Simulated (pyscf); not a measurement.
H₂N–Ti(NH₂)(NH₂)–NH₂ + H₃C–CH₂–NH–CH₂–CH₃ → H₃C–CH₂–N(CH₂–CH₃)–Ti(NH₂)(NH₂)–NH₂ + NH₃, a four-centre exchange (singlet surface; N–Ti, H–N broken, N–Ti, H–N formed). PySCF, gas phase, ωB97X-D3(BJ)/def2-SVP geometries. Energies in kcal/mol from the separated reactants.

Small-basis levels: PySCF, no dispersion term, spherical d functions. 

**Question.** In single points B3LYP/6-31G*+LANL2DZ puts the saddle at 13.7 kcal/mol and the reaction energy at +1.7 kcal/mol. Should these be trusted to within a few kcal/mol? Compare with ωB97M-D3(BJ)/def2-TZVP.

**Answer.** ωB97M-D3(BJ)/def2-TZVP gives ΔE‡ = 7.3 kcal/mol and ΔE = -2.0 kcal/mol. B3LYP/6-31G*+LANL2DZ lies 6.4 kcal/mol over it in the barrier and 3.7 kcal/mol over it in the reaction energy, so on this step it does not hold to within 3.0 kcal/mol. ωB97M-D3(BJ)/def2-TZVP has limits of its own. On the reactant side the descent ends in an adduct with a N–Ti contact, 9.3 kcal/mol under the separated species and 13.5 kcal/mol under the saddle at ωB97X-D3(BJ)/def2-TZVP. On the product side the descent ends in an adduct with a N–Ti contact, 10.2 kcal/mol under the separated species and 18.4 kcal/mol under the saddle at ωB97X-D3(BJ)/def2-TZVP. What is counted as formed (N–Ti) is already present as a longer contact in the reactant adduct; forming that adduct is a step of its own. What is counted as broken (N–Ti) persists as a longer contact in the product adduct; parting that adduct is a step of its own. At ωB97X-D3(BJ) the barrier from the zero used here is 4.3 kcal/mol. H₃C–CH₂–NH–CH₂–CH₃ lies 6.7 kcal/mol over its isomer H₃C–CH(CH₃)–CH₂–NH₂ (electronic energy, ωB97M-D3(BJ)). This is the saddle that the search found; another between the same sides may lie lower.
